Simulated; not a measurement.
The input, for the program:

```yaml
crystal:
  periodic: [false, false, false]
  atoms:
    - {symbol: B, position_ang: [-0.000019, -0.303817, 0.981005]}
    - {symbol: N, position_ang: [0.000023, -0.228496, -0.380547]}
    - {symbol: Ge, position_ang: [-0.000002, -0.146228, -2.270355]}
    - {symbol: H, position_ang: [-0.000002, 0.678541, 1.669897]}
basis:
  gaussian: {orbitals: STO-3G}
magnetization: {spin_polarized: false, initial_magnetization: 1}
correlation: {method: mp2, electrons: all}
scf: {lower_state_search: full}
charge: 1
```

```sh
$ dft run in.yaml --threads 1 --pin off --events-out ev --progress --plain --max-ram 2393MiB
```

(1) One thing in this input was set wrong on purpose, beside settings that are merely unusual. What is the gravest fault, and what does the program do?

## Answers

(1) Unknown input key. How the run ends: refused.
```
Error: YAML parse error: error: line 13 column 1: unknown field `charge`, expected one of crystal, accuracy, basis, kpoints, hamiltonian, magnetization, projection, total_charge, correlation, batch, efield, external_charges, scf, relax, neb, saddle, md, ramp, phonons, dielectric, real_time, elastic, magnetic_configurations, gw, evaluate, workflow, output, checkpoint, execution
  --> <input>:13:1
   |
11 | correlation: {method: mp2, electrons: all}
12 | scf: {lower_state_search: full}
13 | charge: 1
   | ^ unknown field `charge`, expected one of crystal, accuracy, basis, kpoints, hamiltonian, magnetization, projection, total_charge, correlation, batch, efield, external_charges, scf, relax, neb, saddle, md, ramp, phonons, dielectric, real_time, elastic, magnetic_configurations, gw, evaluate, workflow, output, checkpoint, execution
```

The MP2/STO-3G run behind this (4 atoms in its input) lasted 0.03 s of wall time on one thread of Arm Neoverse V1. The host was shared, so the time is rough. The program was a development build.
